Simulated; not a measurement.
Rock-salt YN was calculated with B3LYP (VWN-RPA form) (plane waves, PAW).

Numerical settings: plane-wave cutoff 460 eV, 10×10×10 k mesh, Fermi–Dirac smearing 0.01 eV, scalar-relativistic PAW data made under PBE.

Computed at the level's own relaxed cell.

Problem. What does this level give for the pressure derivative B′ of the bulk modulus, band gap, smallest direct gap on the k points sampled and direct gap at Γ?

Solution. 
* **pressure derivative B′ of the bulk modulus**: 4.2
* **band gap**: 1.61 eV (on the SCF k mesh)
* **smallest direct gap on the k points sampled**: 2.06 eV
* **direct gap at Γ**: 4.62 eV

Spin–orbit coupling is not included.

The computed numbers hold no vibrational or temperature effects.

It cost about 15 core-minutes (a rough figure) of CPU time.
